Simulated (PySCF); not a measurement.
Point-charge models of tetramethylhydrazine, `CN(C)N(C)C` against its computed dipole.

Coordinates (GFN2-xTB, Å) and charges (e) from the PBE0/pcSseg-1 density (PySCF):

```
atom       x       y       z  Mulliken      IAO  Hirshfeld  ESP-fitted
  C1   0.962  -1.043  -0.823   -0.0986  -0.3201    -0.0808     -0.4984
  N2   0.642   0.311  -0.407   -0.4534  -0.1687    -0.0523     -0.0381
  C3   1.690   0.895   0.401   -0.0628  -0.3046    -0.0827     -0.4633
  N4  -0.623   0.505   0.188   -0.4534  -0.1687    -0.0523     -0.0623
  C5  -1.650   0.658  -0.818   -0.0628  -0.3047    -0.0826     -0.4176
  C6  -1.002  -0.443   1.221   -0.0983  -0.3201    -0.0808     -0.4889
  H7   1.839  -0.998  -1.468   +0.1172  +0.1487    +0.0449     +0.1827
  H8   1.182  -1.720   0.016   +0.0818  +0.1040    +0.0248     +0.1572
  H9   0.133  -1.450  -1.400   +0.1172  +0.1430    +0.0408     +0.1843
 H10   1.358   1.877   0.728   +0.1172  +0.1582    +0.0403     +0.1536
 H11   2.582   1.004  -0.215   +0.1094  +0.1413    +0.0416     +0.1727
 H12   1.950   0.294   1.285   +0.0719  +0.0982    +0.0230     +0.1522
 H13  -2.528   1.104  -0.352   +0.1094  +0.1413    +0.0416     +0.1629
 H14  -1.274   1.328  -1.587   +0.1172  +0.1582    +0.0403     +0.1402
 H15  -1.951  -0.291  -1.288   +0.0720  +0.0982    +0.0231     +0.1426
 H16  -0.185  -0.547   1.932   +0.1171  +0.1430    +0.0407     +0.1853
 H17  -1.867  -0.041   1.747   +0.1172  +0.1487    +0.0449     +0.1806
 H18  -1.266  -1.437   0.829   +0.0818  +0.1041    +0.0249     +0.1543
```

**Question.** Compute μ = Σ q r for each scheme (1 e·Å = 4.803 D) and compare with the dipole of the full density.

**Answer.** The full density gives (-0.03, -0.98, 0.26) D, 1.01 D in size; dipole vectors point from the negative to the positive end.

| scheme | μx | μy | μz | size (D) | share of the full size (%) | angle to the full dipole (°) |
| --- | --- | --- | --- | --- | --- | --- |
| Mulliken | -0.04 | -1.58 | 0.42 | 1.63 | 161 | 0 |
| IAO | -0.01 | -0.47 | 0.13 | 0.49 | 48 | 0 |
| Hirshfeld | -0.01 | -0.19 | 0.05 | 0.20 | 20 | 1 |
| ESP-fitted | -0.03 | -1.04 | 0.28 | 1.07 | 106 | 0 |

**Question.** Which set comes closest?

**Answer.** Length of the difference vector: ESP-fitted 0.06 D, IAO 0.52 D, Mulliken 0.62 D, Hirshfeld 0.81 D. Closest: ESP-fitted. 

**Question.** What is left for the Hirshfeld atoms' own dipoles?

**Answer.** The Hirshfeld atoms' densities add up to the full density, so μ = Σ q r + Σ (atomic dipoles). The atomic dipoles sum to (-0.03, -0.98, 0.26) − (-0.01, -0.19, 0.05) = (-0.02, -0.79, 0.21) D, 0.81 D in size.

**Question.** With the origin at the mean of the coordinates, (0.000, 0.000, -0.001) Å, which are the largest single terms, by size, of the IAO dipole along the direction of the full one?

**Answer.** H10 -1.26, H14 -1.26, C1 -1.18, C6 -1.18, C3 +1.18 D; all 18 atoms together +0.49 D. The single terms depend on the origin, their sum doesn't.

**Question.** Give the size of the full dipole in other units.

**Answer.** 1.01 D = 0.399 au = 0.211 e·Å = 3.38 × 10⁻³⁰ C·m.

Isolated species at its GFN2-xTB geometry (one conformer only).

Shape of the structure used: `[CH3:1][N:2]([CH3:3])[N:4]([CH3:5])[CH3:6]`: C1–N2–N4–C5 -83°.

Cost: the PBE0/pcSseg-1 NMR shielding run behind this (18 atoms in its input) took 35 s of wall time on one thread of Arm Neoverse N1, with a peak memory of 0.84 GiB. The host was shared, so the time is rough.
